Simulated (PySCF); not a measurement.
Ranking problems on computed properties.

Species are written as SMILES; each is one conformer at its optimised geometry, gas phase, non-relativistic unless stated. Electronic properties by PySCF.

Dipoles, sizes and rotational constants follow the conformer. The torsions of the flexible species, by atom-mapped SMILES:
- `[CH3:1][CH2:2][C:3]([CH3:4])([CH3:5])[F:6]`: C1–C2–C3–C4 56°
- `[F:1][C:2]([F:3])([F:4])[CH2:5][n+:6]1[cH:7][cH:8][o:9][cH:10]1`: F1–C2–C5–N6 62°, C2–C5–N6–C7 -87°
- `[CH2:1]=[CH:2][P@@H+:3]([CH2:4][CH3:5])[C:6]([F:7])=[C:8]([F:9])[F:10]`: C1–C2–P3–C4 129°, C2–P3–C4–C5 -64°, C2–P3–C6–F7 -104°
- `[CH3:1][Si:2]([Cl:3])([Cl:4])[Si:5]([Cl:6])([Cl:7])[Cl:8]`: C1–Si2–Si5–Cl6 -59°
- `[CH2:1]=[C:2]([Cl:3])[O:4][SiH3:5]`: C1–C2–O4–Si5 180°
- `[CH3:1][CH2:2][CH2:3]/[C:4]([Cl:5])=[C:6](/[CH3:7])[SiH3:8]`: C1–C2–C3–C4 180°, C2–C3–C4–Cl5 -78°
- `[CH3:1][CH2:2][CH2:3][CH2:4]/[CH:5]=[CH:6]/[SiH2:7][Cl:8]`: C1–C2–C3–C4 178°, C2–C3–C4–C5 180°, C3–C4–C5–C6 120°, C5–C6–Si7–Cl8 -139°
- `[CH3:1][S:2][C@@H:3]([CH3:4])[Si@@H:5]([CH3:6])[SiH2:7][NH2:8]`: C1–S2–C3–C4 80°, S2–C3–Si5–C6 176°, C3–Si5–Si7–N8 75°, H–N8–Si7–Si5 -43°, H–N8–Si7–Si5 178°
- `[O:1]=[CH:2][O:3]/[C:4](=[CH:5]\[SiH3:6])[CH2:7][SiH3:8]`: O1–C2–O3–C4 1°, C2–O3–C4–C5 -55°, O3–C4–C7–Si8 -79°

Question: Rank by smallest rotational constant, lowest first (GFN2-xTB).
A. `C=C[P@@H+](CC)C(F)=C(F)F`
B. `CCC(C)(C)F`
C. `CCCC/C=C/[SiH2]Cl`
D. `C=C(Cl)O[SiH3]`
E. `FC(F)(F)C[n+]1ccoc1`
F. `Cl[Si](Cl)(Cl)[Si](C)(Cl)Cl`
G. `CCC/C(Cl)=C(/C)[SiH3]`
H. `F[C]F` [singlet]

Answer: C (0.324 GHz), F (0.443 GHz), A (0.574 GHz), G (0.642 GHz), E (0.807 GHz), D (1.629 GHz), B (2.555 GHz), H (10.874 GHz).

Q: Give the two extremes of that set in cm⁻¹.

A: `CCCC/C=C/[SiH2]Cl`: 0.0108 cm⁻¹; `F[C]F` [singlet state]: 0.3627 cm⁻¹.

Question: Rank by dipole moment, highest first (PBE0/pcSseg-1 at GFN2-xTB geometries).
A. `C=C(Cl)O[SiH3]`
B. `F[Si](F)(F)F`
C. `CCCC/C=C/[SiH2]Cl`
D. `F[C]F` [singlet]
E. `CS[C@@H](C)[Si@@H](C)[SiH2]N`

Answer: C (2.76 D), E (1.86 D), A (0.94 D), D (0.64 D), B (0.00 D).

Q: By how much do the two ends of that ranking differ?

A: By 2.76 D, between `CCCC/C=C/[SiH2]Cl` and `F[Si](F)(F)F`.

Question: Rank by HOMO–LUMO gap, highest first (PBE0/pcSseg-1 at GFN2-xTB geometries).
A. `C[Si](Cl)(Cl)[Si](Cl)(Cl)Cl`
B. `F[C]F` [singlet]
C. `O=CO/C(=C\[SiH3])C[SiH3]`
D. `[P@H+](CC)(C(F)=C(F)F)C=C`
E. `C=C(Cl)O[SiH3]`
F. `CCC(C)(C)F`
G. `CCCC/C=C/[SiH2]Cl`

Answer: F (10.19 eV), A (7.61 eV), G (7.30 eV), E (7.04 eV), C (6.73 eV), B (6.47 eV), D (6.37 eV).

Q: Give the two extremes of that set in kcal/mol.

A: `C=C[P@@H+](CC)C(F)=C(F)F`: 147 kcal/mol; `CCC(C)(C)F`: 235 kcal/mol.

Question: Rank by HOMO energy, lowest first (PBE0/pcSseg-1 at GFN2-xTB geometries).
A. `CCCC/C=C/[SiH2]Cl`
B. `CS[C@@H](C)[Si@@H](C)[SiH2]N`
C. `C=C[P@@H+](CC)C(F)=C(F)F`
D. `CCC/C(Cl)=C(/C)[SiH3]`
E. `FC(F)(F)C[n+]1ccoc1`
F. `CC(CC)(F)C`
G. `F[C]F` [singlet]

Answer: E (-13.49 eV), C (-12.23 eV), F (-8.83 eV), G (-8.71 eV), A (-7.75 eV), D (-7.03 eV), B (-6.34 eV).

Q: Give the two extremes of that set in hartree.

A: `FC(F)(F)C[n+]1ccoc1`: -0.496 Eh; `CS[C@@H](C)[Si@@H](C)[SiH2]N`: -0.233 Eh.

Cost: 11 timed runs behind this (PBE0/pcSseg-1 NMR shielding; inputs of 3 to 23 atoms) needed 1.3 s to 2.6 min of wall time each (median 29 s), on one thread of various Arm Neoverse and Intel Xeon processors (where recorded). Some hosts were shared with other jobs.
